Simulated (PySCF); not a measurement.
A side-by-side comparison of computed properties.

First species: C5H9P.
SMILES: `CC(C)(C)C#P`

Second species: C5H9P.
Bonds: C1–C2 (double), C2–C3, C3–P4, P4–C5, C5–C6 (double). Hydrogens: H7, H8 on C1; H9 on C2; H10, H11 on C3; H12 on P4; H13 on C5; H14, H15 on C6.

Levels: CAM-B3LYP/def2-SVPD for dipole moment, HOMO energy, LUMO energy, HOMO–LUMO gap, static isotropic polarisability and electronic spatial extent ⟨r²⟩ about the centre of nuclear charge; TDDFT CAM-B3LYP/def2-SVPD for lowest singlet excitation; TDA CAM-B3LYP/def2-SVPD for lowest triplet excitation (Tamm–Dancoff); GFN2-xTB for rotational constant A and rotational constant C. Geometries: GFN2-xTB. Each species is one conformer at its optimised geometry, gas phase, non-relativistic unless stated. Electronic properties by PySCF.

Dipoles, sizes and rotational constants follow the conformer. The torsions of the flexible species, by atom-mapped SMILES:
- `[CH2:1]=[CH:2][CH2:3][PH:4][CH:5]=[CH2:6]`: C1–C2–C3–P4 112°, C2–C3–P4–C5 -168°, C3–P4–C5–C6 118°

(1) Which has the higher T1 energy?

(2) Which has the higher HOMO energy?

(3) Which of the two has the higher static isotropic polarisability, and by how much?

(4) Which of the two has the higher LUMO energy, and by how much?

(5) Which of the two has the higher rotational constant A, and by how much?

(6) Which of the two has the higher HOMO–LUMO gap, and by how much?

(7) Which has the higher rotational constant C?

(8) Which of the two has the higher ⟨r²⟩, and by how much?

Answers

(1) The second: 4.09 eV against 3.33 eV, a difference of 0.76 eV.

(2) The second: -7.93 eV against -8.62 eV, a difference of 0.69 eV.

(3) The second: 89.1 au against 85.0 au, a difference of 4.1 au.

(4) The second: 0.84 eV against 0.27 eV, a difference of 0.57 eV.

(5) The second: 7.445 GHz against 4.559 GHz, a difference of 2.886 GHz.

(6) The first: 8.89 eV against 8.77 eV, a difference of 0.12 eV.

(7) The first: 1.679 GHz against 1.234 GHz, a difference of 0.445 GHz.

(8) The second: 1007 bohr² against 831 bohr², a difference of 176 bohr².

On the first: The polarisability is 12.60 Å³ as a volume (1 au = 0.148185 Å³), or 1.57 au for each of the 54 electrons. Point group C3v permits a dipole; with 1.50 D the species has a pure rotational spectrum.

On the second: In wavenumbers S1 is 46800 cm⁻¹ (1 eV = 8065.54 cm⁻¹). S1 lies 2.97 eV below the HOMO–LUMO gap; its leading configuration is HOMO→LUMO, weight 0.88.

Cost: two timed runs behind this (TDDFT CAM-B3LYP/def2-SVPD; inputs of 15 atoms) took 36 s of wall time each, on one thread of Arm Neoverse V1 (where recorded). Some hosts were shared with other jobs.
